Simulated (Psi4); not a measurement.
**AlHSCl (SMILES [SH][Al][Cl]): UMN15/cc-pVDZ-DK (sfX2C, sweep point 1)**

Aim: the vertical electron affinity of AlHSCl at UMN15/cc-pVDZ-DK (sfX2C, sweep point 1), from 2 runs. 

The calculation is run with Psi4 1.11.

## (1) The system as given

The species is AlHSCl (4 atoms), meant as a doublet with charge 0. As SMILES, `[SH][Al][Cl]`. Geometry: relaxed at PBE0-D4/def2-TZVP.

Bond lengths: S1–Al2 2.193 Å, Al2–Cl3 2.107 Å, S1–H4 1.345 Å. Angles: S1–Al2–Cl3 115.5°, Al2–S1–H4 92.8°.

## (2) The energy at UMN15/cc-pVDZ-DK (sfX2C, sweep point 1)

The input, job.dat:

```
memory 1600 MB

molecule molecule1 {
  0 2
  S      0.83110155     1.86119126    -1.40727905
  Al    -0.74474107    -0.99380697     1.15103218
  Cl     0.42745605    -4.73829928     0.47432126
  H     -0.40893673     3.75696451    -0.25624686
  units bohr
  symmetry c1
}

set globals {
  basis                cc-pVDZ-DK
  reference            uks
  puream               true
  scf_type             pk
  dft_radial_points    99
  dft_spherical_points 590
  maxiter              150
  relativistic         x2c
}

energy('mn15')
print_variables()
```

Command:

```
psi4 job.dat job.out -n 1
```

job.out:

```text
[...]
  Running in c1 symmetry.
[...]
  Nuclear repulsion =  156.154884438419941
[...]
  Multiplicity = 2
[...]
  Nalpha       = 24
  Nbeta        = 23
[...]
    Number of basis functions: 59
[...]
    WARNING: The X2C and Dirac Hamiltonians have substatially different eigenvalues!
             This is probably caused by the recontraction of the basis set.
[...]
   @UKS iter   1: -1104.39318812080660   -2.26104e-01   6.59422e-03 DIIS/ADIIS
[...]
   @UKS iter   9: -1104.48981215178696   -6.13318e-09   2.69439e-07 DIIS
[...]
   @S^2 Observed:                7.521464912E-01
[...]
    Orbital Energies [Eh]
    ---------------------
    Alpha Occupied:
       1A   -100.849260     2A    -88.202413     3A    -55.525863
       4A     -9.214325     5A     -7.752431     6A     -7.171285
       7A     -7.166179     8A     -7.165324     9A     -5.898782
      10A     -5.893379    11A     -5.888191    12A     -4.130085
      13A     -2.798653    14A     -2.797484    15A     -2.794286
      16A     -0.848120    17A     -0.766960    18A     -0.473052
      19A     -0.434913    20A     -0.381197    21A     -0.372921
      22A     -0.366856    23A     -0.313184    24A     -0.235146
    Alpha Virtual:
      25A     -0.043777    26A      0.036851    27A      0.045176
[...]
  @UKS Final Energy: -1104.48981215178696
   => Energetics <=
    Nuclear Repulsion Energy =            156.1548844384199413
    One-Electron Energy =               -1838.9374679891116102
    Two-Electron Energy =                 620.2560714857264657
    DFT Exchange-Correlation Energy =     -41.9633000868218105
    Empirical Dispersion Energy =           0.0000000000000000
    VV10 Nonlocal Energy =                  0.0000000000000000
    Total Energy =                      -1104.4898121517869640
[...]
 Multipole Moments:
 ------------------------------------------------------------------------------------
     Multipole            Electronic (a.u.)      Nuclear  (a.u.)        Total (a.u.)
 ------------------------------------------------------------------------------------
 L = 1.  Multiply by 2.5417464519 to convert [e a0] to [Debye]
 Dipole X            :         -0.6003977            0.0701244           -0.5302733
 Dipole Y            :         -3.4049276            4.0397278            0.6348001
 Dipole Z            :          1.4575445           -0.9297210            0.5278234
 Magnitude           :                                                    0.9812026
[...]
```

Wall time 17 s (1 thread of Intel Xeon Platinum 8488C (Sapphire Rapids), shared host); peak memory 1.1 GiB.

## (3) The singlet anion

The input, input.inp:

```
memory 1.6 GB

molecule {
  -1 1
  S      0.83110155     1.86119126    -1.40727905
  Al    -0.74474107    -0.99380697     1.15103218
  Cl     0.42745605    -4.73829928     0.47432126
  H     -0.40893673     3.75696451    -0.25624686
  units au
  symmetry c1
}

set basis cc-pVDZ-DK
set puream true
set scf_type pk
set dft_radial_points 99
set dft_spherical_points 590
set relativistic x2c

E = energy("mn15")
print_variables()
```

Command:

```
psi4 input.inp input.out -n 1
```

input.out:

```text
[...]
  Running in c1 symmetry.
[...]
  Nuclear repulsion =  156.154884438419941
[...]
  Multiplicity = 1
[...]
  Nalpha       = 24
  Nbeta        = 24
[...]
    Number of basis functions: 59
[...]
    WARNING: The X2C and Dirac Hamiltonians have substatially different eigenvalues!
             This is probably caused by the recontraction of the basis set.
[...]
   @RKS iter   1: -1104.40319101556383   -2.36107e-01   7.55672e-03 DIIS/ADIIS
[...]
   @RKS iter   8: -1104.53761646405087   -2.63217e-08   4.66564e-07 DIIS
[...]
    Orbital Energies [Eh]
    ---------------------
    Doubly Occupied:
       1A   -100.645455     2A    -87.991311     3A    -55.253292
       4A     -9.011552     5A     -7.542667     6A     -6.967014
       7A     -6.964453     8A     -6.962979     9A     -5.690419
      10A     -5.680628    11A     -5.679838    12A     -3.861343
      13A     -2.529005    14A     -2.527418    15A     -2.524762
      16A     -0.648545    17A     -0.562785    18A     -0.269881
      19A     -0.232867    20A     -0.179385    21A     -0.178122
      22A     -0.165438    23A     -0.116213    24A      0.013649
[...]
  @RKS Final Energy: -1104.53761646405087
   => Energetics <=
    Nuclear Repulsion Energy =            156.1548844384199413
    One-Electron Energy =               -1849.1499540631143645
    Two-Electron Energy =                 630.5743158376953943
    DFT Exchange-Correlation Energy =     -42.1168626770518131
    Empirical Dispersion Energy =           0.0000000000000000
    VV10 Nonlocal Energy =                  0.0000000000000000
    Total Energy =                      -1104.5376164640508705
[...]
 Multipole Moments:
 ------------------------------------------------------------------------------------
     Multipole            Electronic (a.u.)      Nuclear  (a.u.)        Total (a.u.)
 ------------------------------------------------------------------------------------
 L = 1.  Multiply by 2.5417464519 to convert [e a0] to [Debye]
 Dipole X            :          0.5074699            0.0701244            0.5775943
 Dipole Y            :         -4.1582693            4.0397278           -0.1185415
 Dipole Z            :          0.2356022           -0.9297210           -0.6941188
 Magnitude           :                                                    0.9107514
[...]
```

It took 13 s on 1 thread of Intel Xeon Platinum 8488C (Sapphire Rapids), shared host; peak memory 1.1 GiB.

## (4) What came out

At UMN15/cc-pVDZ-DK (sfX2C, sweep point 1):

| quantity | value |
| --- | --- |
| doublet AlHSCl: total energy | -1104.48981 Eh |
| doublet AlHSCl: dipole moment | 2.49 D |
| doublet AlHSCl: HOMO energy (highest over α and β) | -6.40 eV |
| doublet AlHSCl: LUMO energy (lowest over α and β) | -2.61 eV |
| doublet AlHSCl: ⟨S²⟩ | 0.752 |
| singlet anion: total energy | -1104.53762 Eh |
| singlet anion: HOMO energy | 0.37 eV |
| singlet anion: LUMO energy | 4.79 eV |
| singlet anion: HOMO–LUMO gap (to an unbound level, set by the basis) | 4.42 eV |
| vertical electron affinity (to the singlet anion) | 1.301 eV |

At fixed nuclei the extra electron is bound by 1.30 eV (30 kcal/mol). The basis has no diffuse functions, so the error can be as large as this value. The HOMO (singlet anion) lies at positive energy, 0.37 eV; only total energies tell whether the electron is bound.
